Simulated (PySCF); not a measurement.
These 4 structures share the formula C3H8N (doublet state). Theory: PBE0-D3(BJ)/def2-SVP geometry optimisation, gas phase in PySCF 2.14.0. One conformer each; no zero-point energy, no entropy. No frequencies were run at this level. Point groups hold within 0.08 Å. The open-shell SCF solutions weren't tested for stability.

**Question.** Order them by energy at this level, lowest first, and give relative energies in kJ/mol.
A. `[CH3:1][CH2:2][CH:3][NH2:4]` (doublet state) with C1–C2–C3–N4 69°, C2–C3–N4–H 46° and 175°
B. `[CH3:1][CH2:2][CH2:3][NH:4]` (doublet state) with C1–C2–C3–N4 180°, C2–C3–N4–H 3°
C. `[CH3:1][CH:2][CH2:3][NH2:4]` (doublet state) with C1–C2–C3–N4 -166°, C2–C3–N4–H 65° and -177°
D. `[CH2:1][CH2:2][CH2:3][NH2:4]` (doublet state) with H–C1–C2–C3 -28° and 162°, C1–C2–C3–N4 58°, C2–C3–N4–H -174° and 68°

**Answer.** A (0.0), C (33.7), B (43.0), D (47.8).

Neighbours under 21 kJ/mol apart (C[CH]CN and CCC[NH]; CCC[NH] and [CH2]CCN) can change places with a better method, another conformer or zero-point energy. All arise from one parent by loss of a hydrogen atom (CC[CH]N: H removed from sp3 C; C[CH]CN: H removed from sp3 C; CCC[NH]: H removed from N; [CH2]CCN: H removed from sp3 C), so the differences are those of the electronic X–H dissociation energies at this level.

```json
{"SMILES": "CC[CH]N", "E (Eh)": "-173.50242", "E rel (kJ/mol)": "0.0", "dipole (D)": "1.14", "point group": "C1", "A, B, C (MHz)": "16291, 4750, 4253", "⟨S²⟩": "0.754"}
{"SMILES": "C[CH]CN", "E (Eh)": "-173.48957", "E rel (kJ/mol)": "33.7", "dipole (D)": "1.26", "point group": "C1", "A, B, C (MHz)": "28697, 3757, 3540", "⟨S²⟩": "0.755"}
{"SMILES": "CCC[NH]", "E (Eh)": "-173.48604", "E rel (kJ/mol)": "43.0", "dipole (D)": "1.97", "point group": "–", "A, B, C (MHz)": "26393, 3894, 3621", "⟨S²⟩": "0.754"}
{"SMILES": "[CH2]CCN", "E (Eh)": "-173.48421", "E rel (kJ/mol)": "47.8", "dipole (D)": "1.59", "point group": "C1", "A, B, C (MHz)": "14775, 5286, 4417", "⟨S²⟩": "0.755"}
```

**Question.** How do the relative energies change in single points at B3LYP/IGLO-III on C N, pcH-1 on H (no added dispersion term) on the same geometries?

**Answer.** 
| SMILES | PBE0-D3(BJ)/def2-SVP (kJ/mol) | B3LYP/IGLO-III on C N, pcH-1 on H (kJ/mol) | shift |
| --- | --- | --- | --- |
| CC[CH]N | 0.0 | 0.0 | 0.0 |
| C[CH]CN | 33.7 | 30.4 | -3.3 |
| CCC[NH] | 43.0 | 37.9 | -5.1 |
| [CH2]CCN | 47.8 | 46.6 | -1.2 |

Each column counts from its own lowest isomer. The order is unchanged; the largest shift is 5.1 kJ/mol.

Time and hardware: 8 timed runs behind this (inputs of 12 atoms) needed 14 to 72 s of wall time each (median 21 s), on one thread (processor not recorded).
